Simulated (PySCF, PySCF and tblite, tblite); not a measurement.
# C₅H₁₁N: conformers and averaged spectra, part 2 of 3

PySCF and tblite. Atoms count from 0. Earlier steps stand in the parts before.

## Step 6: Shieldings, conformer 3: B3LYP/pcSseg-1 in chloroform

Job settings and geometry (Å):

```
{"job": {"xc": "B3LYP", "basis": "pcSseg-1", "solvent": "chloroform", "kind": "nmr", "pop": false}, "charge": 0, "multiplicity": 1}
N      1.962290     0.398328     0.577687
C      0.871293     0.223727    -0.370899
C      0.259411    -1.186433    -0.230514
C     -1.119929    -0.979585     0.395844
C     -1.550197     0.379996    -0.143555
C     -0.269474     1.202608    -0.036418
H      2.724695    -0.234485     0.359003
H      2.323199     1.345357     0.526725
H      1.203461     0.378343    -1.413616
H      0.894315    -1.819658     0.386714
H      0.159815    -1.649968    -1.212666
H     -1.815752    -1.777564     0.140003
H     -1.030262    -0.929292     1.481083
H     -1.853429     0.287956    -1.188390
H     -2.373878     0.818741     0.417982
H     -0.273406     2.073133    -0.691371
H     -0.133629     1.539461     0.992011
```

Standard output:

```text
coarse grid: 13312 points
cycle   1  E = -251.7646270356  dE =  5.918e-01  |g| = 5.159e-01  |ddm| = 3.554e+00
cycle   2  E = -251.7228853558  dE =  4.174e-02  |g| = 6.739e-01  |ddm| = 1.041e+00
cycle   3  E = -251.8323223187  dE = -1.094e-01  |g| = 3.885e-02  |ddm| = 6.159e-01
cycle   4  E = -251.8325877771  dE = -2.655e-04  |g| = 1.360e-02  |ddm| = 4.287e-02
cycle   5  E = -251.8326193321  dE = -3.156e-05  |g| = 6.988e-03  |ddm| = 1.562e-02
cycle   6  E = -251.8326302350  dE = -1.090e-05  |g| = 6.797e-04  |ddm| = 5.530e-03
cycle   7  E = -251.8326303176  dE = -8.260e-08  |g| = 2.793e-04  |ddm| = 6.911e-04
final grid: 126128 points
cycle   8  E = -251.8805332989  dE = -4.464e-05  |g| = 6.828e-03  |ddm| = 2.771e-02
cycle   9  E = -251.8805249411  dE =  8.358e-06  |g| = 9.070e-03  |ddm| = 1.351e-02
cycle  10  E = -251.8805449278  dE = -1.999e-05  |g| = 2.896e-04  |ddm| = 7.723e-03
cycle  11  E = -251.8805449429  dE = -1.511e-08  |g| = 1.171e-04  |ddm| = 3.886e-04
cycle  12  E = -251.8805449453  dE = -2.403e-09  |g| = 5.644e-05  |ddm| = 1.324e-04
cycle  13  E = -251.8805449460  dE = -6.900e-10  |g| = 5.330e-06  |ddm| = 4.487e-05
converged SCF energy = -251.8805449460

GIAO shielding tensors (ppm)
atom      isotropic    diamagn.    paramagn.     s11        s22        s33       span
  0 N      207.259     313.688    -106.429    161.373    221.396    239.008     77.635
  1 C      124.607     245.476    -120.869    103.306    126.699    143.816     40.510
  2 C      141.295     246.595    -105.300    111.287    146.751    165.848     54.561
  3 C      151.623     246.572     -94.949    126.947    158.968    168.956     42.009
  4 C      148.893     247.267     -98.374    120.839    159.214    166.627     45.789
  5 C      139.496     247.019    -107.523    111.702    141.907    164.880     53.178
  6 H       30.768      30.663       0.105     23.409     28.207     40.686     17.277
  7 H       30.953      30.709       0.245     23.599     28.773     40.489     16.890
  8 H       27.952      31.646      -3.694     23.673     26.867     33.317      9.643
  9 H       30.402      30.970      -0.568     26.263     29.277     35.668      9.405
 10 H       29.990      31.093      -1.103     25.383     28.382     36.205     10.822
 11 H       30.145      29.452       0.693     25.502     27.610     37.323     11.821
 12 H       30.118      30.607      -0.489     26.234     28.018     36.102      9.868
 13 H       30.386      30.756      -0.370     26.128     28.129     36.903     10.775
 14 H       29.977      29.468       0.510     25.473     27.307     37.151     11.678
 15 H       29.685      30.525      -0.840     25.579     28.044     35.433      9.855
 16 H       30.647      31.351      -0.704     26.522     30.033     35.386      8.864
```

It took 17 s on 1 thread of Arm Neoverse V1, shared host; peak memory 0.86 GiB.

This run: HOMO -6.42 eV, LUMO 1.20 eV; dipole 1.47 D.

## Step 7: Shieldings, conformer 4: B3LYP/pcSseg-1 in chloroform

Job settings and geometry (Å):

```
{"job": {"xc": "B3LYP", "basis": "pcSseg-1", "solvent": "chloroform", "kind": "nmr", "pop": false}, "charge": 0, "multiplicity": 1}
N      1.820091    -1.109189    -0.561167
C      0.748798    -0.496605     0.206014
C      0.665652     1.008483    -0.073539
C     -0.802946     1.395640     0.159117
C     -1.584162     0.072927     0.258073
C     -0.622463    -0.999123    -0.248035
H      2.718204    -0.736657    -0.271694
H      1.836185    -2.111464    -0.405053
H      0.851119    -0.663376     1.294862
H      0.946817     1.166953    -1.114782
H      1.347887     1.580055     0.554658
H     -0.914967     1.976622     1.074563
H     -1.172047     2.006386    -0.663876
H     -1.845748    -0.131346     1.297614
H     -2.507154     0.097916    -0.319313
H     -0.857966    -1.989292     0.140727
H     -0.625407    -1.040991    -1.337452
```

Standard output:

```text
coarse grid: 13312 points
cycle   1  E = -251.7665533541  dE =  5.879e-01  |g| = 5.100e-01  |ddm| = 3.576e+00
cycle   2  E = -251.7300876070  dE =  3.647e-02  |g| = 6.520e-01  |ddm| = 1.056e+00
cycle   3  E = -251.8329185037  dE = -1.028e-01  |g| = 3.660e-02  |ddm| = 6.106e-01
cycle   4  E = -251.8331570905  dE = -2.386e-04  |g| = 1.214e-02  |ddm| = 4.084e-02
cycle   5  E = -251.8331813194  dE = -2.423e-05  |g| = 6.615e-03  |ddm| = 1.490e-02
cycle   6  E = -251.8331912574  dE = -9.938e-06  |g| = 5.913e-04  |ddm| = 5.634e-03
final grid: 126128 points
cycle   7  E = -251.8810381247  dE = -4.500e-05  |g| = 6.898e-03  |ddm| = 3.052e-02
cycle   8  E = -251.8810298873  dE =  8.237e-06  |g| = 9.019e-03  |ddm| = 1.379e-02
cycle   9  E = -251.8810502341  dE = -2.035e-05  |g| = 2.391e-04  |ddm| = 7.836e-03
cycle  10  E = -251.8810502439  dE = -9.818e-09  |g| = 1.081e-04  |ddm| = 3.474e-04
cycle  11  E = -251.8810502459  dE = -1.995e-09  |g| = 4.890e-05  |ddm| = 1.119e-04
cycle  12  E = -251.8810502464  dE = -4.930e-10  |g| = 4.652e-06  |ddm| = 3.708e-05
converged SCF energy = -251.8810502464

GIAO shielding tensors (ppm)
atom      isotropic    diamagn.    paramagn.     s11        s22        s33       span
  0 N      213.669     312.704     -99.035    183.478    209.755    247.773     64.294
  1 C      121.290     245.458    -124.168     97.115    119.446    147.310     50.195
  2 C      142.327     247.390    -105.063    110.166    145.283    171.532     61.367
  3 C      155.738     246.563     -90.826    122.791    169.506    174.916     52.125
  4 C      153.717     247.043     -93.326    122.941    166.910    171.301     48.360
  5 C      140.073     247.484    -107.411    112.952    141.720    165.547     52.595
  6 H       30.573      30.234       0.340     23.217     28.015     40.488     17.270
  7 H       30.530      30.254       0.276     23.175     27.919     40.496     17.321
  8 H       28.259      32.204      -3.944     24.013     28.170     32.595      8.583
  9 H       30.496      31.327      -0.832     26.263     29.975     35.249      8.986
 10 H       29.869      30.833      -0.964     25.548     28.460     35.600     10.052
 11 H       30.035      29.928       0.106     24.996     28.267     36.841     11.844
 12 H       29.919      29.823       0.096     25.066     28.132     36.559     11.493
 13 H       30.113      30.609      -0.496     25.317     28.321     36.701     11.384
 14 H       29.994      29.563       0.431     25.413     27.764     36.805     11.392
 15 H       30.005      30.890      -0.885     25.869     28.278     35.868      9.999
 16 H       30.617      31.497      -0.880     26.998     29.665     35.188      8.190
```

It took 16 s on 1 thread of Arm Neoverse V1, shared host; peak memory 0.9 GiB.

Key values: HOMO -6.50 eV, LUMO 1.15 eV; dipole 1.55 D.

## Step 8: Couplings, conformer 1: B3LYP/6-31G*+pcJ-1

Job settings and geometry (Å):

```
{"job": {"xc": "B3LYP", "basis": {"default": "6-31G*", "H": "pcJ-1"}, "nuclei": ["H", "F", "P", "Si", "B"], "kind": "j"}, "charge": 0, "multiplicity": 1}
N      2.030102     0.071333     0.550173
C      0.954905     0.100959    -0.426967
C      0.038897    -1.147823    -0.420331
C     -1.190672    -0.725304     0.378825
C     -1.400680     0.717114    -0.071276
C      0.017272     1.289856    -0.127442
H      2.687842    -0.670144     0.334811
H      1.653397    -0.107068     1.475775
H      1.432239     0.215715    -1.404961
H      0.544493    -2.014112     0.008971
H     -0.254835    -1.398374    -1.440591
H     -2.055036    -1.359331     0.184788
H     -0.976571    -0.754617     1.449197
H     -1.850081     0.725861    -1.065737
H     -2.046962     1.279264     0.601323
H      0.111204     2.075711    -0.873921
H      0.297489     1.712990     0.837454
```

Standard output:

```text
coarse grid: 13312 points
cycle   1  E = -251.8898268634  dE =  5.996e-01  |g| = 5.307e-01  |ddm| = 3.263e+00
cycle   2  E = -251.8497142286  dE =  4.011e-02  |g| = 6.759e-01  |ddm| = 1.189e+00
cycle   3  E = -251.9639047518  dE = -1.142e-01  |g| = 4.538e-02  |ddm| = 6.878e-01
cycle   4  E = -251.9643213547  dE = -4.166e-04  |g| = 1.455e-02  |ddm| = 6.073e-02
cycle   5  E = -251.9643622345  dE = -4.088e-05  |g| = 6.761e-03  |ddm| = 1.936e-02
cycle   6  E = -251.9643730747  dE = -1.084e-05  |g| = 8.751e-04  |ddm| = 6.668e-03
cycle   7  E = -251.9643732440  dE = -1.693e-07  |g| = 2.693e-04  |ddm| = 1.091e-03
final grid: 126128 points
cycle   8  E = -251.9172545836  dE = -4.612e-05  |g| = 7.145e-03  |ddm| = 2.605e-02
cycle   9  E = -251.9172455449  dE =  9.039e-06  |g| = 9.388e-03  |ddm| = 1.547e-02
cycle  10  E = -251.9172677237  dE = -2.218e-05  |g| = 3.105e-04  |ddm| = 8.984e-03
cycle  11  E = -251.9172677436  dE = -1.994e-08  |g| = 1.106e-04  |ddm| = 4.756e-04
cycle  12  E = -251.9172677461  dE = -2.491e-09  |g| = 4.726e-05  |ddm| = 1.456e-04
cycle  13  E = -251.9172677466  dE = -5.328e-10  |g| = 6.057e-06  |ddm| = 4.499e-05
converged SCF energy = -251.9172677466

Indirect spin-spin couplings (Hz)
  i      j    bonds     total        FC       PSO       DSO        SD
  6 H    7 H    2     -8.773    -8.734     4.183    -4.223         -
  6 H    8 H    3      3.420     3.425     0.295    -0.299         -
  6 H   10 H    4     -0.838    -0.516     0.667    -0.988         -
  6 H   11 H    5     -0.211     0.194     0.947    -1.353         -
  6 H   13 H    5     -0.359     0.081     1.068    -1.509         -
  6 H   15 H    4     -0.262     0.324     1.330    -1.916         -
  6 H   16 H    4      0.557     1.194     1.517    -2.154         -
  7 H    8 H    3     15.638    16.795     2.433    -3.590         -
  7 H    9 H    4     -0.211    -0.405    -0.583     0.777         -
  7 H   10 H    4     -1.144    -0.510     1.233    -1.866         -
  7 H   11 H    5     -0.246     0.038     0.641    -0.925         -
  7 H   12 H    5      0.577    -0.039    -1.560     2.177         -
  7 H   13 H    5     -0.371     0.043     0.968    -1.382         -
  7 H   14 H    5     -0.159    -0.031     0.248    -0.376         -
  7 H   15 H    4     -0.724    -0.174     1.164    -1.715         -
  7 H   16 H    4      0.201    -0.351    -1.229     1.781         -
  8 H    9 H    3      0.188     0.605     0.932    -1.349         -
  8 H   10 H    3      8.954     8.684    -0.395     0.666         -
  8 H   12 H    4     -1.121    -0.496     1.329    -1.954         -
  8 H   13 H    4     -0.306    -0.193     0.217    -0.330         -
  8 H   14 H    4     -1.333    -0.760     1.317    -1.890         -
  8 H   15 H    3     10.014     9.752    -0.376     0.637         -
  8 H   16 H    3      4.624     5.311     1.396    -2.082         -
  9 H   10 H    2    -13.613   -13.332     1.787    -2.068         -
  9 H   11 H    3      0.306     0.618     0.684    -0.996         -
  9 H   12 H    3      7.423     7.360    -0.027     0.091         -
  9 H   13 H    4     -0.930    -0.369     1.235    -1.797         -
  9 H   14 H    4      1.148     1.696     1.327    -1.875         -
  9 H   15 H    4     -1.212    -0.600     1.389    -2.000         -
  9 H   16 H    4      0.185     0.620     0.953    -1.388         -
 10 H   11 H    3      7.560     7.508     0.031     0.022         -
 10 H   12 H    3     13.553    14.452     1.785    -2.683         -
 10 H   14 H    4     -0.796    -0.233     1.244    -1.807         -
 10 H   15 H    4     -0.364    -0.107     0.535    -0.793         -
 10 H   16 H    4     -1.022    -0.403     1.392    -2.012         -
 11 H   12 H    2    -12.620   -12.288     1.858    -2.191         -
 11 H   13 H    3      6.372     6.348     0.086    -0.063         -
 11 H   14 H    3      0.467     0.784     0.696    -1.013         -
 11 H   15 H    4      0.692     1.228     1.292    -1.828         -
 11 H   16 H    4     -1.202    -0.648     1.244    -1.798         -
 12 H   13 H    3     13.042    13.952     1.819    -2.728         -
 12 H   14 H    3      6.331     6.308     0.068    -0.045         -
 12 H   15 H    4     -1.002    -0.413     1.302    -1.891         -
 13 H   14 H    2    -12.787   -12.435     1.889    -2.241         -
 13 H   15 H    3      9.696     9.580    -0.120     0.236         -
 13 H   16 H    3     12.117    12.959     1.704    -2.546         -
 14 H   15 H    3      0.204     0.602     0.861    -1.259         -
 14 H   16 H    3      8.841     8.712    -0.126     0.256         -
 15 H   16 H    2    -14.931   -14.660     1.752    -2.023         -
```

Wall time 25 s (1 thread of Arm Neoverse V1, shared host); peak memory 0.93 GiB.

In short: HOMO -6.10 eV, LUMO 1.14 eV; dipole 1.17 D.

## Step 9: Couplings, conformer 2: B3LYP/6-31G*+pcJ-1

Job settings and geometry (Å):

```
{"job": {"xc": "B3LYP", "basis": {"default": "6-31G*", "H": "pcJ-1"}, "nuclei": ["H", "F", "P", "Si", "B"], "kind": "j"}, "charge": 0, "multiplicity": 1}
N      2.160006    -0.105042     0.657847
C      0.720936     0.057039     0.633539
C      0.158821     1.100610    -0.347468
C     -1.321911     0.742080    -0.431235
C     -1.375311    -0.791608    -0.297918
C      0.013558    -1.229251     0.191495
H      2.608193     0.750717     0.966581
H      2.503778    -0.316645    -0.274028
H      0.409370     0.317498     1.651453
H      0.638801     0.971273    -1.321214
H      0.323871     2.125408    -0.014410
H     -1.856156     1.209225     0.397193
H     -1.775949     1.088480    -1.358925
H     -2.150082    -1.086439     0.409042
H     -1.609979    -1.258138    -1.254313
H     -0.037213    -1.956804     0.998344
H      0.585346    -1.675988    -0.623618
```

Standard output:

```text
coarse grid: 13312 points
cycle   1  E = -251.8917566428  dE =  5.978e-01  |g| = 5.265e-01  |ddm| = 3.271e+00
cycle   2  E = -251.8564531951  dE =  3.530e-02  |g| = 6.568e-01  |ddm| = 1.156e+00
cycle   3  E = -251.9649777095  dE = -1.085e-01  |g| = 4.000e-02  |ddm| = 6.558e-01
cycle   4  E = -251.9652990216  dE = -3.213e-04  |g| = 1.358e-02  |ddm| = 5.548e-02
cycle   5  E = -251.9653349208  dE = -3.590e-05  |g| = 6.135e-03  |ddm| = 1.774e-02
cycle   6  E = -251.9653438935  dE = -8.973e-06  |g| = 5.831e-04  |ddm| = 5.677e-03
final grid: 126128 points
cycle   7  E = -251.9182026570  dE = -4.727e-05  |g| = 7.314e-03  |ddm| = 2.755e-02
cycle   8  E = -251.9181940523  dE =  8.605e-06  |g| = 9.383e-03  |ddm| = 1.537e-02
cycle   9  E = -251.9182164437  dE = -2.239e-05  |g| = 3.034e-04  |ddm| = 8.958e-03
cycle  10  E = -251.9182164593  dE = -1.563e-08  |g| = 1.675e-04  |ddm| = 5.103e-04
cycle  11  E = -251.9182164650  dE = -5.676e-09  |g| = 5.103e-05  |ddm| = 1.717e-04
cycle  12  E = -251.9182164655  dE = -5.541e-10  |g| = 7.427e-06  |ddm| = 4.277e-05
converged SCF energy = -251.9182164655

Indirect spin-spin couplings (Hz)
  i      j    bonds     total        FC       PSO       DSO        SD
  6 H    7 H    2     -9.029    -8.974     4.243    -4.298         -
  6 H    8 H    3      2.917     2.952     0.331    -0.365         -
  6 H    9 H    4     -0.439    -0.276     0.287    -0.449         -
  6 H   11 H    5     -0.236     0.018     0.632    -0.886         -
  6 H   12 H    5     -0.314     0.048     0.882    -1.244         -
  6 H   13 H    5     -0.209     0.206     0.996    -1.412         -
  6 H   14 H    5     -0.244     0.201     1.051    -1.496         -
  6 H   15 H    4     -1.204    -0.611     1.312    -1.904         -
  6 H   16 H    4     -0.232     0.376     1.457    -2.065         -
  7 H    8 H    3     14.339    15.491     2.429    -3.580         -
  7 H    9 H    4      0.171    -0.328    -1.236     1.734         -
  7 H   10 H    4     -0.478    -0.158     0.652    -0.972         -
  7 H   11 H    5     -0.266     0.168     0.994    -1.429         -
  7 H   12 H    5     -0.391    -0.130     0.617    -0.878         -
  7 H   13 H    5     -0.294     0.111     0.976    -1.381         -
  7 H   14 H    5     -0.199    -0.043     0.366    -0.522         -
  7 H   15 H    4     -0.508    -0.149     0.791    -1.150         -
  7 H   16 H    4      0.433    -0.191    -1.364     1.987         -
  8 H    9 H    3     10.019    10.925     1.751    -2.657         -
  8 H   10 H    3      5.716     5.616     0.004     0.096         -
  8 H   11 H    4      0.243    -0.061    -0.678     0.982         -
  8 H   12 H    4     -1.084    -0.541     1.240    -1.783         -
  8 H   13 H    4     -0.212    -0.197    -0.003    -0.011         -
  8 H   14 H    4     -1.184    -0.601     1.322    -1.905         -
  8 H   15 H    3      7.799     7.637    -0.151     0.313         -
  8 H   16 H    3     10.685    11.570     1.718    -2.604         -
  9 H   10 H    2    -11.936   -11.665     1.782    -2.052         -
  9 H   11 H    3     12.980    13.857     1.753    -2.630         -
  9 H   12 H    3      8.591     8.519    -0.065     0.137         -
  9 H   13 H    4     -1.161    -0.562     1.345    -1.944         -
  9 H   14 H    4     -0.272    -0.228     0.022    -0.066         -
  9 H   15 H    4     -0.819    -0.242     1.291    -1.868         -
  9 H   16 H    4      0.315     0.020    -0.651     0.946         -
 10 H   11 H    3      7.719     7.619    -0.052     0.151         -
 10 H   12 H    3      0.222     0.574     0.765    -1.116         -
 10 H   14 H    4     -1.230    -0.651     1.304    -1.883         -
 10 H   15 H    4      0.802     1.362     1.332    -1.893         -
 10 H   16 H    4     -0.934    -0.357     1.243    -1.819         -
 11 H   12 H    2    -13.584   -13.248     1.892    -2.228         -
 11 H   13 H    3     13.169    12.949    -0.314     0.535         -
 11 H   14 H    3      8.118     8.886     1.565    -2.334         -
 11 H   15 H    4     -0.556    -0.214     0.722    -1.063         -
 11 H   16 H    4     -1.094    -0.482     1.375    -1.987         -
 12 H   13 H    3      1.552     2.100     1.139    -1.686         -
 12 H   14 H    3     11.511    11.335    -0.186     0.362         -
 12 H   15 H    4     -1.083    -0.494     1.380    -1.970         -
 12 H   16 H    4     -0.410    -0.064     0.713    -1.060         -
 13 H   14 H    2    -14.183   -13.852     1.894    -2.225         -
 13 H   15 H    3     11.156    10.985    -0.212     0.383         -
 13 H   16 H    3      8.357     9.111     1.523    -2.277         -
 14 H   15 H    3      1.778     2.323     1.130    -1.675         -
 14 H   16 H    3     13.629    13.400    -0.364     0.593         -
 15 H   16 H    2    -13.737   -13.485     1.761    -2.014         -
```

It took 25 s on 1 thread of Arm Neoverse V1, shared host; peak memory 0.93 GiB.

This run: HOMO -6.08 eV, LUMO 1.22 eV; dipole 1.17 D.

(Part 2 of 3 ends here.)
